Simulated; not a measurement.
HS–Al–Si⁺, doublet: reading a ladder of total energies

Geometry: that of the HS–Al–Si, triplet, kept fixed.

```yaml
atoms:
  - { symbol: S, position_ang: [0.0000, -0.3732, 1.6695] }
  - { symbol: Al, position_ang: [0.0000, -0.3075, -0.5286] }
  - { symbol: Si, position_ang: [0.0000, -0.2912, -2.8750] }
  - { symbol: H, position_ang: [0.0000, 0.9719, 1.7341] }
```

Basis cc-pVDZ. Only valence electrons are correlated (noble-gas cores frozen), which leaves 13 electrons in 44 orbitals. Prefix R: restricted or restricted open-shell reference; prefix U: unrestricted.

Full CI isn't at hand for all of this; UCCSDT(Q) serves as the reference, and is uncertain by about the last step of the cluster series.

Unrestricted rows (U) aren't spin-pure: their determinants' ⟨S²⟩ exceeds S(S+1) by up to 0.36, so they mix in states of higher spin.

Runs differ by some tens of microhartree through their thresholds and, for an open shell, their frozen cores, so steps under 0.03 kcal/mol mean nothing.

```json
{"level": "UHF", "total energy (hartree)": "-928.690387"}
{"level": "UMP2", "total energy (hartree)": "-928.911329"}
{"level": "UCCSD", "total energy (hartree)": "-928.958601"}
{"level": "UCCSD(T)", "total energy (hartree)": "-928.968655"}
{"level": "UCCSDT", "total energy (hartree)": "-928.970608"}
{"level": "UCCSDT(Q)", "total energy (hartree)": "-928.971500"}
```

What is the correlation energy at UCCSDT(Q), and what share of it do UMP2 and UCCSD(T) recover?

E(corr) = -928.971500 − (-928.690387) = -0.281113 hartree = -7.649 eV. UMP2: -0.220942 / -0.281113 = 78.60 %. UCCSD(T): -0.278268 / -0.281113 = 98.99 %.

By how many kcal/mol does UCCSD(T) miss UCCSDT(Q) (1 hartree = 627.509 kcal/mol), and which steps make up the rest?

-928.968655 − (-928.971500) = 0.002845 hartree = 1.79 kcal/mol. Steps: UCCSDT − UCCSD(T) = -1.23, UCCSDT(Q) − UCCSDT = -0.56 kcal/mol. Differences between like states or geometries often cancel part of this.

Cost: 114 of the runs behind this (inputs of 4 atoms) took 1 s to 5.7 min of wall time each (median 9 s), on one thread of Arm Neoverse V1. For example: CCSD(T)/cc-pVDZ (13 runs), 5.5 to 54 s each; CCSDT(Q)/cc-pVDZ (14 runs), 57 s to 5.7 min each. Launch command: `dft run in.yaml --threads 1 --pin off --events-out ev --progress --plain --max-ram 2393MiB`. The times give a sense of scale, and aren't a controlled comparison. The hosts were shared, so the times are rough. The program was a development build.
